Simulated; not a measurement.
## A basis-limit estimate, worked out

An elementary step of CH6N2O2, closed shell (CH₃NO₂ ([NH2][C]([O])[OH]) + NH₃ → CH₃NO₂ ([NH2][C]([O])[OH]) + NH₃; bonds formed: H1–N7, O5–H6; bonds broken: H1–O2, H6–N7). “Start” is the structure reached by relaxing down from the saddle towards the reactants; PBE0-D4/def2-TZVP structures. The saddle:

| atom | x (Å) | y (Å) | z (Å) |
| --- | --- | --- | --- |
| H1 | -0.9111 | 0.1461 | -1.0022 |
| O2 | -0.6462 | -0.9636 | -0.1000 |
| C3 | 0.2935 | -0.5321 | 0.6350 |
| N4 | 0.7351 | -1.3488 | 1.6310 |
| O5 | 0.8397 | 0.6082 | 0.5303 |
| H6 | 0.1168 | 1.2336 | -0.5661 |
| N7 | -0.6795 | 1.1845 | -1.3520 |
| H8 | 1.5784 | -1.0965 | 2.1115 |
| H9 | 0.4352 | -2.3058 | 1.6266 |
| H10 | -0.3276 | 1.2314 | -2.2987 |
| H11 | -1.4343 | 1.8432 | -1.2154 |

Program: an electronic-structure code. Basis: def2-TZVPP and def2-QZVPP. Cores are frozen in the correlated methods.

Energies in eV:

| quantity | saddle | start |
| --- | --- | --- |
| Hartree–Fock, triple zeta (X = 3) | -8167.12462 | -8168.01129 |
| Hartree–Fock, quadruple zeta (X = 4) | -8167.50049 | -8168.38738 |
| MP2 correlation, X = 3 | -29.60849 | -29.21227 |
| MP2 correlation, X = 4 | -31.82023 | -31.41455 |
| CCSD(T) correlation, X = 3 | -31.22575 | -30.88453 |

Q: Work out the barrier at the basis limit: extrapolate Hartree–Fock as E(X) = E∞ + A exp(−7.88 √X) and the MP2 correlation as E(X) = E∞ + B X^−2.97 (the exponents that Neese and Valeev fitted for def2-TZVPP and QZVPP), then add CCSD(T) − MP2 in triple zeta.

A: Each step is linear, so take the differences first (saddle − start): Hartree–Fock 0.88667 (X = 3) and 0.88689 (X = 4); MP2 correlation -0.39622 and -0.40568; CCSD(T) correlation -0.34122.
Two points give E∞ = E(4) + w [E(4) − E(3)], with w = 1/(exp(7.88 (2 − √3)) − 1) = 0.1377 for Hartree–Fock and w = 1/((4/3)^2.97 − 1) = 0.7407 for the correlation.
Hartree–Fock: 0.88689 + 0.1377 × 0.00022 = 0.8869 eV.
MP2 correlation: -0.40568 + 0.7407 × (-0.00946) = -0.4127 eV.
CCSD(T) − MP2: -0.34122 − (-0.39622) = 0.0550 eV.
Sum: 0.8869 + (-0.4127) + 0.0550 = 0.5292 eV, or 12.20 kcal/mol. Plain CCSD(T) in triple zeta gives 0.5454 eV, so the larger basis shifts the result by -0.0162 eV.

T1 diagnostic: at most 0.015.

Labels in which every atom is bracketed show which atoms are joined, not bond orders.

For scale, one of the runs: CCSD(T)/def2-TZVPP, 239 basis functions, launched by `dft run in.yaml --threads 4 --pin off --events-out ev --progress --plain --max-ram 9574MiB`. Time: 3 min of wall clock on 4 CPU threads of an Arm Neoverse V1; the host was shared. Peak host memory: 5 GiB.
